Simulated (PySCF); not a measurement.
Atoms are numbered as in `[CH2:1]=[CH:2][O:3][CH:4]=[O:5]`. Hydrogens are named by the atom that carries them. Ha(C1) is cis to O3; Hb(C1) is trans to O3.

GIAO shifts from PySCF on PBE0-D3(BJ)/def2-TZVP geometries (one conformer, non-relativistic, equivalent nuclei averaged), against TMS at the same level and in the same medium; PCM means IEF-PCM chloroform.

Measured (solution, not stated per compound (mostly CDCl3 or CCl4); Pretsch, Buehlmann, Badertscher, Structure Determination of Organic Compounds, 4th ed. (2009)): H(C2) 7.33, Hb(C1) 4.66, Ha(C1) 4.96 ppm.

Which unscaled values do B97-2/pcSseg-2, gas; WP04/pcSseg-2, PCM; wB97X-D/pcSseg-2, PCM give, and how close are they?

## Answers


| atoms | measured | B97-2/pcSseg-2, gas | WP04/pcSseg-2, PCM | wB97X-D/pcSseg-2, PCM |
| --- | --- | --- | --- | --- |
| H(C2) | 7.33 | 8.12 | 7.92 | 8.16 |
| Hb(C1) | 4.66 | 4.79 | 4.89 | 5.06 |
| Ha(C1) | 4.96 | 5.19 | 5.18 | 5.40 |

Mean absolute error for ¹H: B97-2/pcSseg-2, gas 0.38, WP04/pcSseg-2, PCM 0.35, wB97X-D/pcSseg-2, PCM 0.56 ppm.

Wall times with 9 atoms in the input: B97-2/pcSseg-2 NMR shielding, 15 s; WP04/pcSseg-2 NMR shielding, 16 s; wB97X-D/pcSseg-2 NMR shielding, 21 s. They ran on one thread of Arm Neoverse V1. The times give a sense of scale, and aren't a controlled comparison. The hosts were shared with other jobs, which can slow a run.
